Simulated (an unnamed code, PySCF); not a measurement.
Molecule: C3H6O2, charge 0, multiplicity 1. SMILES: CCC(=O)O
Geometry from a B3LYP-D3(BJ)/def2-TZVP (unnamed code) optimisation:
```xyz
11

C     -1.9343     0.0872     0.3554
C     -0.7544     0.3524    -0.5673
C      0.5650    -0.0805     0.0182
O      0.7311    -0.5879     1.0962
O      1.5915     0.1712    -0.8309
H     -1.8180     0.6163     1.3009
H     -2.0216    -0.9749     0.5833
H     -2.8622     0.4170    -0.1129
H     -0.8697    -0.1616    -1.5256
H     -0.6681     1.4140    -0.8150
H      2.4015    -0.1308    -0.3911
```

PBE beside other levels, property by property. Correlated levels leave the core frozen unless marked. UHF or UKS for open shells. Spin-orbit coupling is left out. Non-relativistic. Basis-set limits of correlation are two-point, X^-3; Hartree-Fock from the larger set. [CCSD(T)-MP2]/basis is that difference in the basis named. Rows marked 298 K are enthalpies with B3LYP-D3(BJ) harmonic zero-point and thermal terms from PySCF. Enthalpies of formation rest on the atoms' values in the G2/97 table (older ones for B and Si), with no core term in the frozen-core levels. The coupled-cluster column (unnamed code) is a level with limits of its own: (a) RI-MP2/CBS(aug-cc-pVTZ,aug-cc-pVQZ)+[CCSD(T)-MP2]/aug-cc-pVTZ; (b) RI-MP2/CBS(cc-pVTZ,cc-pVQZ)+[CCSD(T)-MP2]/cc-pVTZ.

```csv
property,r2SCAN/def2-TZVPD (unnamed code),M06-2X/def2-TZVPD (PySCF),B2PLYP/def2-TZVPD (unnamed code),coupled cluster,measured
"C-C bond dissociation enthalpy, 298 K, to [CH2]C + O=[C]O (kcal/mol)",86.3,94.9,89.3,95.1 (a),-
enthalpy of formation at 298 K by atomisation (kcal/mol),-109.9,-107.4,-94.2,-107.5 (a),-108.9
"C-C bond dissociation enthalpy, 298 K, to [CH3] (CH3) + [CH2]C(=O)O (kcal/mol)",77.5,87.0,82.5,87.6 (b),-
"C-H bond dissociation enthalpy, 298 K, to C[CH]C(=O)O + H atom (kcal/mol)",86.4,91.9,90.2,94.7 (b),-
"C-H bond dissociation enthalpy, 298 K, to [CH2]CC(=O)O + H atom (kcal/mol)",96.0,100.8,99.3,102.5 (b),-
```

Measured values: CRC Handbook, as tabulated in the package chemicals; they hold spin-orbit effects, and any other conformers, which all levels lack, and core correlation, which the frozen-core levels lack. This is an older compilation, not checked against later work.

**Question.** What does PBE/def2-TZVPD (unnamed code) give for each property, and on which side of the measured value, or else of coupled cluster, does it fall?

**Answer.** 
- C-C bond dissociation enthalpy, 298 K, to [CH2]C + O=[C]O: PBE lies 6.7 kcal/mol below coupled cluster; PBE gives 88.4 kcal/mol.
- enthalpy of formation at 298 K by atomisation: PBE lies 26.3 kcal/mol below the measured value; PBE gives -135.2 kcal/mol.
- C-C bond dissociation enthalpy, 298 K, to [CH3] (CH3) + [CH2]C(=O)O: PBE lies 4.1 kcal/mol below coupled cluster; PBE gives 83.5 kcal/mol.
- C-H bond dissociation enthalpy, 298 K, to C[CH]C(=O)O + H atom: PBE lies 7.8 kcal/mol below coupled cluster; PBE gives 86.9 kcal/mol.
- C-H bond dissociation enthalpy, 298 K, to [CH2]CC(=O)O + H atom: PBE lies 4.9 kcal/mol below coupled cluster; PBE gives 97.6 kcal/mol.
